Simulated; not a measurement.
# Relative stability

The two ends of one reaction step of C₂H₄OS, singlet (PBE0-D4/def2-TZVP).

A:

```tsv
atom	x (Å)	y (Å)	z (Å)
H1	-1.1242	-0.1239	-1.3858
C2	-0.3883	-0.4033	-0.6333
C3	-0.0943	0.7935	0.2263
S4	1.0963	0.5666	1.5444
O5	-0.6007	1.8680	0.0819
H6	-0.7757	-1.2212	-0.0221
H7	0.5252	-0.7515	-1.1201
H8	1.3618	-0.7281	1.3086
```

B:

```csv
atom,x (Å),y (Å),z (Å)
H1,-0.9649,1.4157,-1.1383
C2,-0.1005,-0.7823,-0.5468
C3,-0.0230,0.3644,0.1255
S4,0.7528,0.6229,1.6820
O5,-0.5385,1.5454,-0.2849
H6,0.3322,-1.6942,-0.1653
H7,-0.6072,-0.8233,-1.5045
H8,1.1490,-0.6485,1.8321
```

Program: an electronic-structure code. Basis: def2-TZVPP. Cores are frozen in the correlated methods. B3LYP uses VWN-RPA correlation.

Question: Which structure is lower at CCSD(T), and by how much? (An estimate is asked for; the value comes from the calculation.)

Answer: By the calculation: A, by 0.856 eV (electronic energy, against the other). By their contacts, A is C₂H₄OS ([CH3][C]([O])[SH]) and B is C₂H₄OS (C=C(O)S).

All methods give the same order:

```json
{"method": "SPW92", "E(B) − E(A) (eV)": "0.792"}
{"method": "PBE-D4", "E(B) − E(A) (eV)": "0.922"}
{"method": "BLYP-D4", "E(B) − E(A) (eV)": "0.940"}
{"method": "r2SCAN-D4", "E(B) − E(A) (eV)": "0.923"}
{"method": "B97M-V", "E(B) − E(A) (eV)": "0.928"}
{"method": "PBE0-D4", "E(B) − E(A) (eV)": "0.869"}
{"method": "B3LYP-D4", "E(B) − E(A) (eV)": "0.889"}
{"method": "r2SCAN0-D4", "E(B) − E(A) (eV)": "0.868"}
{"method": "BHLYP-D4", "E(B) − E(A) (eV)": "0.849"}
{"method": "CAM-B3LYP-D4", "E(B) − E(A) (eV)": "0.856"}
{"method": "wB97X-V", "E(B) − E(A) (eV)": "0.897"}
{"method": "wB97M-V", "E(B) − E(A) (eV)": "0.843"}
{"method": "B2PLYP", "E(B) − E(A) (eV)": "0.900"}
{"method": "PBE-QIDH", "E(B) − E(A) (eV)": "0.863"}
{"method": "RPA on PBE", "E(B) − E(A) (eV)": "0.892"}
{"method": "HF", "E(B) − E(A) (eV)": "0.896"}
{"method": "MP2", "E(B) − E(A) (eV)": "0.862"}
{"method": "CCSD", "E(B) − E(A) (eV)": "0.841"}
{"method": "CCSD(T)", "E(B) − E(A) (eV)": "0.856"}
```

No T1 diagnostic of these runs exceeds 0.016.

Labels in which every atom is bracketed show which atoms are joined, not bond orders.

For scale, one of the runs: CCSD(T)/def2-TZVPP, 191 basis functions, launched by `dft run in.yaml --threads 2 --pin off --events-out ev --progress --plain --max-ram 4352MiB`. Hardware: 2 CPU threads of an Arm Neoverse N1, shared host. Wall time 100 s; peak host memory 2.1 GiB.
